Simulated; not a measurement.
## CH4BF, SMILES BCF: a rigid torsion scan, step by step

Computed with the program's Python interface.

Notebook, run cell by cell (the value of a cell's last expression is shown):

In [1]:
```python
import warnings

import dft as az
from ase import Atoms
```

In [2]:
```python
warnings.simplefilter('ignore', az.DeckWarning)
```

In [3]:
```python
atoms = Atoms(['B', 'C', 'F', 'H', 'H', 'H', 'H'], positions=[
    (-0.6929, 0.0886, -0.5111),
    (0.5512, -0.0544, 0.3719),
    (0.5694, -1.3407, 0.8503),
    (-1.4177, -0.7546, -0.6857),
    (-0.9576, 1.1683, -1.0525),
    (0.5236, 0.6802, 1.2183),
    (1.4853, 0.1447, -0.237),
])
```

In [4]:
```python
first = (
    az.Crystal.molecule_from_ase(atoms).calculation()
    .basis(gaussian='def2-SVP')
    .functional('pbe0', dispersion='d4')
    .relax(force_tolerance=0.02, max_steps=80)
)
atoms.positions = first.run(threads=1, pin='off').report['positions_ang']
```

In [5]:
```python
start = atoms.get_dihedral(2, 1, 0, 3)
energies = {}
for turn in range(0, 360, 40):
    turned = atoms.copy()
    turned.set_dihedral(2, 1, 0, 3, start + turn, indices=[0, 3, 4])
    setup = (
        az.Crystal.molecule_from_ase(turned).calculation()
        .basis(gaussian='def2-SVP')
        .functional('pbe0', dispersion='d4')
    )
    energies[round((start + turn) % 360)] = setup.run(threads=1, pin='off').report['free_energy_ev']
floor = min(energies.values())
print('dihedral F2-C1-B0-H3 (deg)   E - E(min) (eV)')
for angle, e in sorted(energies.items()):
    print(f'{angle:8d} {(e - floor):14.3f}  ' + '#' * int(30 * (e - floor) / max(max(energies.values()) - floor, 1e-9)))
```
```text
dihedral F2-C1-B0-H3 (deg)   E - E(min) (eV)
      40          0.183  ############
      80          0.457  #############################
     120          0.342  ######################
     160          0.063  ####
     200          0.063  ####
     240          0.341  ######################
     280          0.457  ##############################
     320          0.183  ############
     360          0.000
```

The lowest point is at 360° and the highest at 80°, 0.457 eV (44.1 kJ/mol) above it, with the rest of the molecule held.

The scan is rigid and the energies are electronic, in a modest basis. With rigid groups the curve can differ much from the relaxed path, the start wasn't checked as a minimum of this torsion, and equivalent turns needn't return to the same energy. Hardware and time: 24 s on 1 thread of Intel(R) Xeon(R) Platinum 8259CL CPU @ 2.50GHz (Skylake/Cascade Lake), on a shared host, peak memory 0.21 GiB.
